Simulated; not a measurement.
One change: `CCSP` becomes `C=CSCC`.

PBE0-D4/def2-TZVP geometries, multiplicity 1. Each molecule was computed in one conformer, which needn't be the lowest.

| property | `CCSP` |
| --- | --- |
| HOMO energy (PBE/def2-TZVPP) / eV | -5.58 |
| LUMO energy (PBE0/def2-TZVPP) / eV | -0.14 |
| LUMO energy (B3LYP/def2-TZVPP) / eV | -0.36 |
| HOMO–LUMO gap (ωB97M-V/def2-TZVPP) / eV | 10.71 |
| HOMO–LUMO gap (PBE0/def2-TZVPP) / eV | 6.65 |
| LUMO energy (PBE/def2-TZVPP) / eV | -1.06 |

**Question.** Give the same properties after the change, and the shifts. (An estimate is asked.)

**Answer.** Computed: 
| property | `C=CSCC` | shift |
| --- | --- | --- |
| HOMO energy (PBE/def2-TZVPP) / eV | -5.12 | 0.46 |
| LUMO energy (PBE0/def2-TZVPP) / eV | 0.16 | 0.30 |
| LUMO energy (B3LYP/def2-TZVPP) / eV | -0.07 | 0.29 |
| HOMO–LUMO gap (ωB97M-V/def2-TZVPP) / eV | 10.45 | -0.26 |
| HOMO–LUMO gap (PBE0/def2-TZVPP) / eV | 6.33 | -0.32 |
| LUMO energy (PBE/def2-TZVPP) / eV | -0.79 | 0.27 |

With PBE0 the HOMO rises by 0.62 eV and the LUMO rises by 0.30 eV, so the gap narrows by about 0.32 eV. PBE moves the HOMO by 0.46 eV and ωB97M-V by 0.70 eV.

Positive LUMOs are unbound, so they and the gaps depend on the basis.

B3LYP here is the variant with VWN-RPA as its local correlation; programs differ in this.

Wall-clock times of runs on species here (11 to 13 atoms): PBE0-D4/def2-TZVPP single point (2 runs), 2.8 to 6.5 s each on 2 to 4 threads, plus one NVIDIA H100 GPU for one of the runs; PBE0-D4/def2-TZVP vibrational analysis, 2.2 min on 4 threads. They ran on AMD EPYC 7R13 or Arm Neoverse V1. The hosts and some GPUs were shared, so the times are rough. The program was a development build.
